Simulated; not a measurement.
## What each rung costs, and what it gives

Saddle point of CH$_{4}$O$_{4}$, closed shell (CH₂O₃ ([O][C]([OH])[OH]) + H₂O → CH₂O₃ ([O][C]([OH])[OH]) + H₂O; bonds formed: H1–O7, O5–H6; bonds broken: H1–O2, H6–O7), PBE0-D4/def2-TZVP structure:

H1  (0.387, -1.225, -0.187)
O2  (-0.537, -0.677, -0.900)
C3  (-0.663, 0.442, -0.347)
O4  (-1.569, 1.267, -0.853)
O5  (0.012, 0.833, 0.653)
H6  (0.761, -0.176, 0.879)
O7  (1.124, -1.259, 0.693)
H8  (-1.549, 2.072, -0.320)
H9  (2.034, -1.278, 0.383)
(Å)

Barriers are electronic and count from the start structure reached by relaxing down the imaginary mode.

Program: an electronic-structure code. Basis: as named in each row. Cores are frozen in the correlated methods. B3LYP uses VWN-RPA correlation. Extrapolation: Hartree–Fock as exp(−7.88 √X), correlation as X^−2.97.

Times are rough, for one single point on 4 threads of a shared host (Arm Neoverse N1).

The estimate by CCSD(T) at an estimated basis limit (MP2 extrapolated from triple and quadruple zeta, plus CCSD(T) − MP2 in triple zeta) is 0.651 eV.

```csv
method,basis,time (s),barrier (eV),method less estimate
HF,STO-3G,under 1,0.420,-0.231
PBE-D4,STO-3G,under 1,-1.185,-1.836
SPW92,def2-SVP,under 1,-0.039,-0.690
B3LYP-D4,6-31G,under 1,0.463,-0.188
PBE-D4,def2-SVP,1,0.269,-0.381
PBE0-D4,def2-SVP,1,0.416,-0.235
SPW92,def2-TZVPP,1,0.069,-0.582
PBE-D4,def2-TZVPP,2,0.371,-0.280
BLYP-D4,def2-TZVPP,2,0.495,-0.155
BHLYP-D4,def2-TZVPP,3,0.724,0.073
PBE0-D4,def2-TZVPP,3,0.491,-0.160
B3LYP-D4,def2-TZVPP,3,0.574,-0.077
CAM-B3LYP-D4,def2-TZVPP,4,0.559,-0.092
r2SCAN-D4,def2-TZVPP,4,0.428,-0.223
wB97M-V,def2-SVP,4,0.525,-0.126
CCSD(T),def2-SVP,6,0.656,0.005
r2SCAN0-D4,def2-TZVPP,6,0.520,-0.131
B2PLYP,def2-TZVPP,6,0.600,-0.051
PBE-QIDH,def2-TZVPP,6,0.564,-0.087
RPA on PBE,def2-TZVPP,6,0.603,-0.047
B97M-V,def2-TZVPP,8,0.660,0.009
wB97X-V,def2-TZVPP,8,0.593,-0.058
wB97M-V,def2-TZVPP,9,0.615,-0.036
MP2,def2-QZVPP,21,0.579,-0.072
CCSD(T),def2-TZVPP,140,0.629,-0.022
```

All methods are single points on the PBE0-D4 structures; a negative value means that the method puts the saddle structure below the start.

T1 diagnostic: at most 0.015.

Labels in which every atom is bracketed show which atoms are joined, not bond orders.
